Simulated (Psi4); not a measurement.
# C3H8O2 (SMILES COCCO): levels of theory compared

Aim: a comparison of 4 runs (B3LYP/cc-pVDZ, BHLYP/cc-pVDZ, M06-2X/cc-pVDZ, PBE0/cc-pVDZ) of C3H8O2. 

Program for the calculation: Psi4 1.11.

1 further run of the same task is left out (it didn't finish). Runs told in other sessions of the task aren't counted.

## Step 1: The molecule

C3H8O2: 13 atoms, total charge 0, spin state singlet. SMILES: `COCCO`. The O5–H13 distance was set to 1.444 Å, away from the relaxed value. At this shape a bond of the SMILES string is far longer than usual.

Bond lengths: C1–O2 1.401 Å, O2–C3 1.407 Å, C3–C4 1.507 Å, C4–O5 1.407 Å, C1–H6 1.099 Å, C1–H7 1.090 Å, C1–H8 1.099 Å, C3–H9 1.100 Å, C3–H10 1.101 Å, C4–H11 1.093 Å, C4–H12 1.099 Å. Some angles: C1–O2–C3 112.9°, O2–C3–C4 107.4°, C3–C4–O5 111.7°, O2–C1–H6 111.4°, O2–C1–H7 107.7°, O2–C1–H8 111.4°, O2–C3–H9 110.1°, O2–C3–H10 110.7°, C4–C3–H9 110.0°, C4–C3–H10 110.5°. A long bond or contact: O5–H13 1.444 Å.

## Step 2: Energy and gradient at B3LYP/cc-pVDZ (run 1)

Input file c3h8o2.json:

```json
{
 "schema_name": "qcschema_input",
 "schema_version": 1,
 "molecule": {
  "schema_name": "qcschema_molecule",
  "schema_version": 2,
  "symbols": ["C", "O", "C", "C", "O", "H", "H", "H", "H", "H", "H", "H", "H"],
  "geometry": [2.99168401, 0.17922352, 0.38916453, 0.36787487, -0.07677768, 0.62708105, -0.7680017, -1.14921616, -1.52440994, -3.5866794, -1.08288677, -1.1203487, -4.48012301, 1.40444635, -0.8347166, 3.91233968, -1.66322166, 0.1292516, 3.69619281, 1.03738594, 2.12446223, 3.49276379, 1.39405285, -1.21789636, -0.2677534, -0.05090733, -3.21773683, -0.11908865, -3.10638661, -1.80151938, -4.5409533, -1.89219978, -2.76265298, -4.06251244, -2.24480377, 0.53448447, -2.91123648, 2.57382588, 1.06720393],
  "molecular_charge": 0,
  "molecular_multiplicity": 1,
  "fix_symmetry": "c1"
 },
 "driver": "gradient",
 "model": {
  "method": "b3lyp",
  "basis": "cc-pVDZ"
 },
 "keywords": {
  "puream": true,
  "e_convergence": 1e-09,
  "d_convergence": 1e-08,
  "scf_type": "pk",
  "dft_radial_points": 99,
  "dft_spherical_points": 590,
  "scf_properties": ["DIPOLE", "MULLIKEN_CHARGES", "MAYER_INDICES"]
 }
}
```

Run with:

```
psi4 --qcschema c3h8o2.json -n 1 --memory 2200MB
```

stdout:

```text
[...]
  Running in c1 symmetry.
[...]
  Nuclear repulsion =  192.298314540878067
[...]
  Multiplicity = 1
[...]
  Nalpha       = 21
  Nbeta        = 21
[...]
    Number of basis functions: 110
[...]
   @RKS iter   1:  -269.10873072677890   -3.30690e-01   7.62433e-03 ADIIS/DIIS
[...]
   @RKS iter  13:  -269.48639975806043   -1.81899e-12   4.76970e-09 DIIS
[...]
  @RKS Final Energy:  -269.48639975806043
   => Energetics <=
    Nuclear Repulsion Energy =            192.2983145408780672
    One-Electron Energy =                -747.8850693392662379
    Two-Electron Energy =                 315.5342980052880648
    DFT Exchange-Correlation Energy =     -29.4339429649603588
    Empirical Dispersion Energy =           0.0000000000000000
    VV10 Nonlocal Energy =                  0.0000000000000000
    Total Energy =                       -269.4863997580604291
[...]
 Multipole Moments:
 ------------------------------------------------------------------------------------
     Multipole            Electronic (a.u.)      Nuclear  (a.u.)        Total (a.u.)
 ------------------------------------------------------------------------------------
 L = 1.  Multiply by 2.5417464519 to convert [e a0] to [Debye]
 Dipole X            :         -3.0476688            3.9260869            0.8784181
 Dipole Y            :          1.2399452           -1.5715853           -0.3316401
 Dipole Z            :          0.6920551           -0.6938966           -0.0018415
 Magnitude           :                                                    0.9389392
[...]
  -Total Gradient:
     Atom            X                  Y                   Z
    ------   -----------------  -----------------  -----------------
       1       -0.000377850909    -0.000983571912    -0.000510512774
       2        0.004021642316    -0.001456398110    -0.007177800844
       3       -0.000460182950     0.002086488834     0.002349393119
       4       -0.003773668411    -0.010780748501    -0.012715867851
       5       -0.048520444281    -0.050111540842    -0.065619276488
       6       -0.003488931395     0.005414080784     0.000929573253
       7       -0.002529412009    -0.002678950667    -0.005492451270
       8       -0.002563416404    -0.003596018576     0.005022615972
       9       -0.001110314559    -0.002984819178     0.004903302333
      10       -0.002784002648     0.005678045080     0.000694775305
      11        0.004761600660     0.000591207597     0.007298844471
      12        0.001130770726     0.005938790931    -0.004624009204
[...]
```

Run time: 87 s. Hardware: 1 thread of Intel Xeon Platinum 8259CL at 2.50GHz (Skylake/Cascade Lake), shared host; peak memory 0.95 GiB.

## Step 3: Energy and gradient at BHLYP/cc-pVDZ (run 2)

Input file input.dat:

```
memory 2200 mb

molecule {
  0 1
  C      2.99168401     0.17922352     0.38916453
  O      0.36787487    -0.07677768     0.62708105
  C     -0.76800170    -1.14921616    -1.52440994
  C     -3.58667940    -1.08288677    -1.12034870
  O     -4.48012301     1.40444635    -0.83471660
  H      3.91233968    -1.66322166     0.12925160
  H      3.69619281     1.03738594     2.12446223
  H      3.49276379     1.39405285    -1.21789636
  H     -0.26775340    -0.05090733    -3.21773683
  H     -0.11908865    -3.10638661    -1.80151938
  H     -4.54095330    -1.89219978    -2.76265298
  H     -4.06251244    -2.24480377     0.53448447
  H     -2.91123648     2.57382588     1.06720393
  units bohr
  symmetry c1
}

set basis cc-pVDZ
set puream true
set e_convergence 1e-09
set d_convergence 1e-08
set scf_type pk
set dft_radial_points 99
set dft_spherical_points 590

e, wfn = gradient("bhhlyp", return_wfn=True)
oeprop(wfn, "MULLIKEN_CHARGES", "WIBERG_LOWDIN_INDICES", "LOWDIN_CHARGES", title="BHHLYP")
```

Run with:

```
psi4 -i input.dat -o output.dat -n 1
```

output.dat:

```text
[...]
  Running in c1 symmetry.
[...]
  Nuclear repulsion =  192.298314540878067
[...]
  Multiplicity = 1
[...]
  Nalpha       = 21
  Nbeta        = 21
[...]
    Number of basis functions: 110
[...]
   @RKS iter   1:  -269.08784009131961   -5.96801e-01   5.94844e-03 DIIS/ADIIS
[...]
   @RKS iter  13:  -269.32203339804812   -1.02318e-11   8.37702e-09 DIIS
[...]
  @RKS Final Energy:  -269.32203339804812
   => Energetics <=
    Nuclear Repulsion Energy =            192.2983145408780672
    One-Electron Energy =                -747.8725242846603578
    Two-Electron Energy =                 305.0983375096196255
    DFT Exchange-Correlation Energy =     -18.8461611638854514
    Empirical Dispersion Energy =           0.0000000000000000
    VV10 Nonlocal Energy =                  0.0000000000000000
    Total Energy =                       -269.3220333980480632
[...]
 Multipole Moments:
 ------------------------------------------------------------------------------------
     Multipole            Electronic (a.u.)      Nuclear  (a.u.)        Total (a.u.)
 ------------------------------------------------------------------------------------
 L = 1.  Multiply by 2.5417464519 to convert [e a0] to [Debye]
 Dipole X            :         -2.9854742            3.9260869            0.9406127
 Dipole Y            :          1.2237277           -1.5715853           -0.3478577
 Dipole Z            :          0.6938704           -0.6938966           -0.0000261
 Magnitude           :                                                    1.0028744
[...]
  -Total Gradient:
     Atom            X                  Y                   Z
    ------   -----------------  -----------------  -----------------
       1        0.002348313554    -0.000241831300    -0.000648958966
       2       -0.002115008183     0.001530877837     0.002937842669
       3       -0.001095835061    -0.000236505966    -0.000741115252
       4       -0.002747290135    -0.012805561955    -0.012242465888
       5       -0.061446826098    -0.045864991930    -0.075087396560
       6       -0.000072897655     0.000017857763    -0.000019357050
       7       -0.000339913827    -0.000209033390    -0.000592467377
       8       -0.000201697362    -0.000018817664     0.000075920848
       9        0.000334121545     0.000028737326    -0.000685499284
      10       -0.000666634853    -0.000445787117    -0.000631487500
      11        0.001929540903    -0.001609431171     0.002632974907
      12       -0.000213041765     0.001249218989     0.000377680764
[...]
```

Wall time 85 s (1 thread of Intel Xeon Platinum 8259CL at 2.50GHz (Skylake/Cascade Lake), shared host); peak memory 0.94 GiB.

## Step 4: Energy and gradient at M06-2X/cc-pVDZ (run 3)

Input file c3h8o2.xyz:

```xyz
13
C3H8O2
C      1.583131     0.094841     0.205937
O      0.194671    -0.040629     0.331837
C     -0.406409    -0.608139    -0.806683
C     -1.897989    -0.573039    -0.592863
O     -2.370779     0.743201    -0.441713
H      2.070321    -0.880139     0.068397
H      1.955941     0.548961     1.124217
H      1.848291     0.737701    -0.644483
H     -0.141689    -0.026939    -1.702753
H     -0.063019    -1.643829    -0.953323
H     -2.402969    -1.001309    -1.461933
H     -2.149789    -1.187899     0.282837
H     -1.540560     1.362010     0.564740
```

Input file c3h8o2.py:

```python
import psi4

psi4.set_memory('2200 MB')
psi4.set_num_threads(1)
psi4.set_output_file('c3h8o2.out', False)

with open('c3h8o2.xyz') as f:
    atoms = ''.join(f.readlines()[2:])
mol = psi4.geometry('0 1\n' + atoms + 'symmetry c1\nno_reorient\nno_com')

psi4.set_options({
    'reference': 'rks',
    'puream': True,
    'e_convergence': 1e-09,
    'd_convergence': 1e-08,
    'scf_type': 'pk',
    'dft_radial_points': 99,
    'dft_spherical_points': 590,
})

energy_value, wavefunction = psi4.gradient("m06-2x/cc-pVDZ", molecule=mol, return_wfn=True)
psi4.oeprop(wavefunction, "MULLIKEN_CHARGES", "WIBERG_LOWDIN_INDICES", "MAYER_INDICES")
print('gradient / Eh bohr^-1')
print(energy_value.np.round(6))
print(f'energy = {wavefunction.energy():.10f} Eh')
```

Run with:

```
python c3h8o2.py
```

c3h8o2.out:

```text
[...]
  Running in c1 symmetry.
[...]
  Nuclear repulsion =  192.298314580776633
[...]
  Multiplicity = 1
[...]
  Nalpha       = 21
  Nbeta        = 21
[...]
    Number of basis functions: 110
[...]
   @RKS iter   1:  -269.13667753508162   -4.99866e-01   5.82582e-03 ADIIS/DIIS
[...]
   @RKS iter  14:  -269.36526886995898   -1.42109e-12   3.45877e-09 DIIS
[...]
  @RKS Final Energy:  -269.36526886995898
   => Energetics <=
    Nuclear Repulsion Energy =            192.2983145807766334
    One-Electron Energy =                -747.7622121540773605
    Two-Electron Energy =                 303.5861344932231987
    DFT Exchange-Correlation Energy =     -17.4875057898813964
    Empirical Dispersion Energy =           0.0000000000000000
    VV10 Nonlocal Energy =                  0.0000000000000000
    Total Energy =                       -269.3652688699589817
[...]
 Multipole Moments:
 ------------------------------------------------------------------------------------
     Multipole            Electronic (a.u.)      Nuclear  (a.u.)        Total (a.u.)
 ------------------------------------------------------------------------------------
 L = 1.  Multiply by 2.5417464519 to convert [e a0] to [Debye]
 Dipole X            :         42.7990981          -41.8762157            0.9228825
 Dipole Y            :          5.3279409           -5.6481816           -0.3202407
 Dipole Z            :         20.3591114          -20.3390524            0.0200590
 Magnitude           :                                                    0.9770714
[...]
  -Total Gradient:
     Atom            X                  Y                   Z
    ------   -----------------  -----------------  -----------------
       1        0.001702434660     0.000160114163     0.000443473016
       2        0.002853647594    -0.000893985613    -0.003505062191
       3       -0.002198861173     0.000616164131    -0.000026353646
       4       -0.002556629805    -0.012644775473    -0.012439756465
       5       -0.058188506674    -0.049524323997    -0.072943071207
       6       -0.001842366857     0.004031751081     0.000660056525
       7       -0.001619540443    -0.001918578225    -0.004101796870
       8       -0.001064937609    -0.002560243383     0.003673710861
       9       -0.000668041129    -0.002836659948     0.003254494981
      10       -0.002227087481     0.003902254319    -0.000000746897
      11        0.003593824959     0.000203607879     0.006044757935
      12        0.000298450664     0.004004004029    -0.003294929509
[...]
```

Standard output:

```text
gradient / Eh bohr^-1
[[ 1.7020e-03  1.6000e-04  4.4300e-04]
 [ 2.8540e-03 -8.9400e-04 -3.5050e-03]
 [-2.1990e-03  6.1600e-04 -2.6000e-05]
 [-2.5570e-03 -1.2645e-02 -1.2440e-02]
 [-5.8189e-02 -4.9524e-02 -7.2943e-02]
 [-1.8420e-03  4.0320e-03  6.6000e-04]
 [-1.6200e-03 -1.9190e-03 -4.1020e-03]
 [-1.0650e-03 -2.5600e-03  3.6740e-03]
 [-6.6800e-04 -2.8370e-03  3.2540e-03]
 [-2.2270e-03  3.9020e-03 -1.0000e-06]
 [ 3.5940e-03  2.0400e-04  6.0450e-03]
 [ 2.9800e-04  4.0040e-03 -3.2950e-03]
 [ 6.1950e-02  5.7454e-02  8.2223e-02]]
energy = -269.3652688700 Eh
```

Wall time 2.7 min (1 thread of Intel Xeon Platinum 8259CL at 2.50GHz (Skylake/Cascade Lake), shared host); peak memory 1 GiB.

## Step 5: The energy at PBE0/cc-pVDZ (run 4)

Edit input.dat of step 3 so:

```diff
@@ -1,5 +1,4 @@
-memory 2200 mb
+memory 2200 MB
 
 molecule {
-  0 1
   C      2.99168401     0.17922352     0.38916453
@@ -17,3 +16,3 @@
   H     -2.91123648     2.57382588     1.06720393
-  units bohr
+  units au
   symmetry c1
@@ -29,3 +28,2 @@
 
-e, wfn = gradient("bhhlyp", return_wfn=True)
-oeprop(wfn, "MULLIKEN_CHARGES", "WIBERG_LOWDIN_INDICES", "LOWDIN_CHARGES", title="BHHLYP")
+energy_value = energy("pbe0")
```

Run with:

```
psi4 input.dat output.dat -n 1
```

output.dat:

```text
[...]
  Running in c1 symmetry.
[...]
  Nuclear repulsion =  192.298314540878067
[...]
  Multiplicity = 1
[...]
  Nalpha       = 21
  Nbeta        = 21
[...]
    Number of basis functions: 110
[...]
   @RKS iter   1:  -268.87010672730321   -3.93305e-01   6.86623e-03 ADIIS/DIIS
[...]
   @RKS iter  13:  -269.17886652921396   -1.93268e-12   4.31132e-09 DIIS
[...]
    Orbital Energies [Eh]
    ---------------------
    Doubly Occupied:
       1A    -19.230629     2A    -19.217595     3A    -10.279067
       4A    -10.274954     5A    -10.266319     6A     -1.080844
       7A     -0.993108     8A     -0.772561     9A     -0.690627
      10A     -0.612444    11A     -0.518357    12A     -0.503140
      13A     -0.487046    14A     -0.450768    15A     -0.418287
      16A     -0.409754    17A     -0.387538    18A     -0.345329
      19A     -0.312716    20A     -0.276902    21A     -0.259719
[...]
  @RKS Final Energy:  -269.17886652921396
   => Energetics <=
    Nuclear Repulsion Energy =            192.2983145408780672
    One-Electron Energy =                -747.8436601845572795
    Two-Electron Energy =                 313.7403674532515083
    DFT Exchange-Correlation Energy =     -27.3738883387862728
    Empirical Dispersion Energy =           0.0000000000000000
    VV10 Nonlocal Energy =                  0.0000000000000000
    Total Energy =                       -269.1788665292139626
[...]
 Multipole Moments:
 ------------------------------------------------------------------------------------
     Multipole            Electronic (a.u.)      Nuclear  (a.u.)        Total (a.u.)
 ------------------------------------------------------------------------------------
 L = 1.  Multiply by 2.5417464519 to convert [e a0] to [Debye]
 Dipole X            :         -3.0253789            3.9260869            0.9007079
 Dipole Y            :          1.2435952           -1.5715853           -0.3279901
 Dipole Z            :          0.7006067           -0.6938966            0.0067102
 Magnitude           :                                                    0.9585913
[...]
```

It took 66 s on 1 thread of Intel Xeon Platinum 8259CL at 2.50GHz (Skylake/Cascade Lake), shared host; peak memory 0.94 GiB.

## Step 6: All runs side by side

```
run           level      task  energy (Eh)  dipole moment (D)  HOMO energy (eV)  LUMO energy (eV)  wall time
  1   B3LYP/cc-pVDZ  gradient  -269.486400               2.39             -6.79             -1.12       87 s
  2   BHLYP/cc-pVDZ  gradient  -269.322033               2.55             -8.79              0.31       85 s
  3  M06-2X/cc-pVDZ  gradient  -269.365269               2.48             -8.74              0.29    2.7 min
  4    PBE0/cc-pVDZ    energy  -269.178867               2.44             -7.07             -0.80       66 s
```

## Step 7: Outcome

| quantity | value |
| --- | --- |
| run 4: total energy | -269.17887 Eh |
| run 4: dipole moment | 2.44 D |
| run 4: HOMO energy | -7.07 eV |
| run 4: LUMO energy | -0.80 eV |
| run 4: HOMO–LUMO gap | 6.26 eV |

**Reading.** The dipole moment (its size) runs from 2.39 D (B3LYP/cc-pVDZ) to 2.55 D (BHLYP/cc-pVDZ). The HOMO–LUMO gap runs from 5.67 eV (B3LYP/cc-pVDZ) to 9.10 eV (BHLYP/cc-pVDZ). Totals of different functionals can't be ranked against each other. In all runs a closed-shell determinant meets a far-stretched bond; if it breaks into open shells, such a determinant describes it badly, and no broken-symmetry solution was shown. All runs together took 6.7 min, the longest 2.7 min.
